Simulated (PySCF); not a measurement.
Bonds broken one at a time in the series acetyl-X. All species are isolated molecules in the gas phase. One relaxed conformer stands for each flexible species; it need not be the lowest. Strings in code marks are SMILES.

All values below come from PBE-D3(BJ)/def2-TZVP (PySCF 2.14.0). 

| species | highest occupied spin orbital (eV) | dipole moment (D) |
|---|---|---|
| whole molecule (`CC(C)=O`) | – | 2.90 |
| radical fragment (`O=[C]C`) | -4.32 | 2.47 |
| whole molecule (`CCC(C)=O` (C–C–C–O torsion 0°)) | – | – |
| whole molecule (`CC(=O)O` (O–C–O–H torsion 0°)) | – | – |
| whole molecule (`O=C(C)N`) | – | – |
| whole molecule (`C(=O)(C)C#N`) | – | 3.47 |
| radical fragment (`[C]#N`) | -9.35 | 1.13 |
| whole molecule (`CC(=O)C=O` (O–C–C–O torsion 180°)) | – | – |
| radical fragment (`C#C[C]=O`) | -4.65 | 1.47 |
| radical fragment (`[BH2]`) | -4.92 | 0.51 |
| radical fragment (`[SeH]`) | -5.80 | 0.55 |
| radical fragment (`[C-]#[N+]`) | -9.35 | 1.13 |
